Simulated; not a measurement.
`C=CNCF` → `C=C(N)CF`  (isomerisation)

Gas-phase electronic energies from the program, PBE0-D4/def2-TZVP geometries. CBS: MP2 limit from def2 TZ/QZ plus the TZ coupled-cluster correction, frozen cores. Functionals use def2-TZVPP. One conformer a species, not always the lowest.

| level | ΔE (kJ/mol) |
| --- | --- |
| PBE0-D4 | -11.5 |
| MP2/def2-QZVPP | -13.2 |

Problem. What does CCSD(T)/CBS give? (An estimate is asked.)

Solution. The program gave: -12.7 kJ/mol. The listed levels differ from it by 1.2, -0.5 kJ/mol.

Largest T1 diagnostic among the species: 0.012.

CCSD(T)/CBS has its own doubt, a few kJ/mol and more with outer-core shells, so smaller differences from it don't rank the levels.

Wall-clock times of runs on species here: CCSD(T)/def2-TZVPP single point (2 runs), 1.9 min each. They ran on 4 threads of Arm Neoverse V1 or Arm Neoverse V2. Shared hosts; development build.
